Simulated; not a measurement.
A run for the program: R-PBE0/def2-TZVPPD on CH3F (SMILES CF). Files ending in .json are basis or fitting sets from the Basis Set Exchange.

Input:
```yaml
crystal:
  periodic: [false, false, false]
  atoms:
    - {symbol: C, position_ang: [-0.08324116, 0.48591725, -0.50535480]}
    - {symbol: F, position_ang: [-0.15483518, -0.67060525, 0.28178622]}
    - {symbol: H, position_ang: [0.83967750, 0.44876088, -1.08227253]}
    - {symbol: H, position_ang: [-0.94935309, 0.50293220, -1.16531418]}
    - {symbol: H, position_ang: [-0.08756066, 1.35383493, 0.15366398]}
basis:
  gaussian:
    orbitals: def2-TZVPPD.json
hamiltonian:
  xc: {name: PBE0}
scf: {lower_state_search: off}
```

The head of its log:

```
WARN dft: RAYON_NUM_THREADS=1 ignored (pool sized by the plan → 1); use --threads N
Functional definition: PBE0
these checks for a lower state are left out or cut short: stability, starts, cluster_reference, orbital_swaps, neighbouring_geometries, increment
integrals: 0.02 GiB planned
548 factors; their error is unknown
mean field: 0.33 GiB planned
mean field evaluation 1: about -3798.2522 eV, gradient 3.1e1 eV
mean field evaluation 2: about -3798.3265 eV, gradient 3.1e1 eV
```

### Question
Give the final energy of this run.

### Answer
-139.6560 hartree.
